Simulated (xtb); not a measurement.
xtb input (GFN1-xTB):

```bash
xtb mol.xyz --gfn 1 --sp --chrg -1 --uhf 0
```
mol.xyz:
```
4

C     -0.14705728    -0.01302798     0.65292698
F      0.01653730     1.14223575    -0.25159314
F     -0.01718667    -1.12927050    -0.30451251
H      0.88818797    -0.03851944     1.08738899
```

End of the output:

```
         :::::::::::::::::::::::::::::::::::::::::::::::::::::
         ::                     SUMMARY                     ::
         :::::::::::::::::::::::::::::::::::::::::::::::::::::
         :: total energy             -13.078384597134 Eh    ::
         :: gradient norm              0.028171507665 Eh/a0 ::
         :: HOMO-LUMO gap              7.318435259766 eV    ::
         ::.................................................::
         :: SCC energy               -13.095973641100 Eh    ::
         :: -> electrostatic           0.196633393018 Eh    ::
         :: repulsion energy           0.017991185638 Eh    ::
         :: dispersion energy         -0.000402141671 Eh    ::
         :: halogen bond corr.         0.000000000000 Eh    ::
         :: add. restraining           0.000000000000 Eh    ::
         :: total charge              -1.000000000000 e     ::
         :::::::::::::::::::::::::::::::::::::::::::::::::::::

           -------------------------------------------------
          |                Property Printout                |
           -------------------------------------------------

    * Orbital Energies and Occupations

         #    Occupation            Energy/Eh            Energy/eV
      -------------------------------------------------------------
         1        2.0000           -0.5194730             -14.1356
         2        2.0000           -0.5130273             -13.9602
         3        2.0000           -0.3142546              -8.5513
         4        2.0000           -0.2692161              -7.3257
         5        2.0000           -0.2648960              -7.2082
         6        2.0000           -0.2436871              -6.6311
         7        2.0000           -0.2231718              -6.0728
         8        2.0000           -0.2127881              -5.7903
         9        2.0000           -0.1974237              -5.3722
        10        2.0000           -0.0829510              -2.2572 (HOMO)
        11                          0.1859965               5.0612 (LUMO)
        12                          0.1936713               5.2701
        13                          0.2163653               5.8876
        14                          0.5566900              15.1483
      -------------------------------------------------------------
                  HL-Gap            0.2689475 Eh            7.3184 eV
             Fermi-level            0.0515227 Eh            1.4020 eV

  Mulliken/CM5 charges         n(s)   n(p)   n(d)
     1C    -0.01561 -0.03286   1.362  2.654  0.000
     2F    -0.43474 -0.45302   1.881  5.553  0.000
     3F    -0.43474 -0.45302   1.881  5.553  0.000
Note: The following floating-point exceptions are signalling: IEEE_DENORMAL
normal termination of xtb
     4H    -0.11492 -0.06110   1.115  0.000  0.000

Wiberg/Mayer (AO) data.
largest (>0.10) Wiberg bond orders for each atom

 ---------------------------------------------------------------------------
     #   Z sym  total        # sym  WBO       # sym  WBO       # sym  WBO
 ---------------------------------------------------------------------------
     1   6 C    2.641 --     4 H    1.034     3 F    0.804     2 F    0.804
     2   9 F    0.855 --     1 C    0.804
     3   9 F    0.855 --     1 C    0.804
     4   1 H    1.078 --     1 C    1.034
 ---------------------------------------------------------------------------

Topologies differ in total number of bonds
Writing topology from bond orders to xtbtopo.mol

 dipole moment from electron density (au)
     X       Y       Z
   0.4420  -0.0041  -0.1054  total (Debye):    1.155

           -------------------------------------------------
          | TOTAL ENERGY              -13.078384597134 Eh   |
          | GRADIENT NORM               0.028171507665 Eh/α |
          | HOMO-LUMO GAP               7.318435259766 eV   |
           -------------------------------------------------

------------------------------------------------------------------------
------------------------------------------------------------------------
 total:
 SCF:
```
